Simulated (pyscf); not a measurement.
Four-centre exchange: `[O]=[Cr](=[O])([OH])[OH]` + `[NH3]` -> `[NH2][Cr](=[O])(=[O])[OH]` + `[OH2]`

Gas phase, singlet surface, charge 0. Bonds broken: Cr1–O2, N8–H9. Bonds formed: Cr1–N8, O2–H9. Optimised with ωB97X-D3(BJ)/def2-SVP in PySCF.

Transition state (Å):

```xyz
11

Cr    -0.6595    -0.2838     0.0108
O     -1.0366     0.7437     1.7595
O      0.7440    -0.6990     0.4472
O     -1.6817    -1.3726     0.3660
O     -0.5815    -0.3206    -1.7807
H     -1.7941     0.3634     2.2241
H     -0.2585    -1.1910    -2.0579
N     -1.1908     1.6276    -0.3541
H     -1.3114     1.5298     0.9664
H     -0.4068     2.1072    -0.8002
H     -1.9572     1.6211    -1.0289
```

One imaginary mode, 1028i cm⁻¹; descent along it reached the two sides named, in the forms told below.

```
bond    change  reactant side (Å)  saddle  product side
------  ------  -----------------  ------  ------------
Cr1–O2  breaks              1.782   2.063           3.4
N8–H9   breaks              1.016   1.330         2.337
Cr1–N8   forms              2.272   2.017         1.778
O2–H9    forms              2.476   1.150         0.965
```

Electronic energies relative to the separated reactants (kcal/mol):

| level | barrier | reaction energy | reverse barrier |
|---|---|---|---|
| ωB97X-D3(BJ)/def2-TZVP | 19.8 | +4.2 | 15.6 |
| PBE/def2-TZVP | 18.7 | +5.8 | 12.9 |
| r²SCAN/def2-TZVP | 18.5 | +6.1 | 12.4 |
| B3LYP-D3(BJ)/def2-TZVP | 20.4 | +4.4 | 15.9 |
| PBE0-D3(BJ)/def2-TZVP | 18.7 | +4.0 | 14.7 |
| M06-2X/def2-TZVP | 18.9 | +3.2 | 15.7 |
| ωB97M-D3(BJ)/def2-TZVP | 20.6 | +4.2 | 16.4 |
| HF/def2-TZVP | 39.2 | +4.3 | 34.9 |

With ωB97M-D3(BJ)/def2-TZVP energies and thermal terms (ideal gas, 1 atm, RRHO with modes under 100 cm⁻¹ raised to 100, one conformer, R ln 2 for chiral ones without a mode under 150 cm⁻¹), in kcal/mol:

```
T (K)   ΔH‡   ΔG‡    ΔH    ΔG
-----  ----  ----  ----  ----
298    19.2  30.3  +3.7  +3.0
600    19.5  41.6  +4.1  +2.1
900    20.2  52.5  +4.3  +1.1
1200   21.0  63.1  +4.4   0.0
```

On the reactant side the descent ends in an adduct with a Cr–N contact (not fully relaxed), 8.4 kcal/mol under the separated species and 28.1 kcal/mol under the saddle at ωB97X-D3(BJ)/def2-TZVP. What is counted as formed (Cr–N) is already present as a longer contact in the reactant adduct; forming that adduct is a step of its own. This is the saddle that the search found; another between the same sides may lie lower.
